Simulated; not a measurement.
Species: CH₂BF₂ (charge 0, doublet). It need not be the lowest isomer of its formula. SMILES: [CH2]B(F)F
Geometry from a B3LYP-D3(BJ)/def2-TZVP optimisation:
```
B
F 1 1.3297
F 1 1.3297 2 116.60
C 1 1.5280 2 121.70 3 -180.00
H 4 1.0826 1 122.03 2 0.00
H 4 1.0826 5 115.94 1 180.00
```
Charge 0, spin multiplicity 2.


Quantity: enthalpy of formation at 298 K (from the atomisation energy, B3LYP-D3(BJ)/def2-TZVP harmonic zero-point and thermal terms from the program, and the atoms' enthalpies of formation in the G2/97 table, which holds older values for B and Si; no spin-orbit terms, and no core term in the frozen-core levels), in kcal/mol. Correlated levels leave the core frozen unless marked. Open shells are spin-unrestricted. No spin-orbit coupling. Non-relativistic unless marked X2C. The coupled-cluster limit lacks core correlation, which all-electron functionals hold. CBS(X,Y): correlation extrapolated as X^-3; Hartree-Fock from the larger set. [CCSD(T)-MP2]/basis is that difference in the basis named.

| level | program | enthalpy of formation at 298 K (kcal/mol) |
|---|---|---|
| r2SCANh-D4/def2-TZVPD | unnamed code + dftd4 | -149.6 |
| MP2/aug-cc-pVDZ | unnamed code | -123.5 |
| RI-MP2/aug-cc-pVTZ | unnamed code | -154.4 |
| RI-MP2/CBS(aug-cc-pVTZ,aug-cc-pVQZ) | unnamed code | -166.1 |
| SCS-MP2/6-31G* | unnamed code | -117.0 |

Task: Estimate the value at RI-MP2/CBS(aug-cc-pVTZ,aug-cc-pVQZ)+[CCSD(T)-MP2]/aug-cc-pVTZ as computed with an electronic-structure code.

Result: -145.4 kcal/mol, so SCS-MP2/6-31G* differs from it by 28.4 kcal/mol.
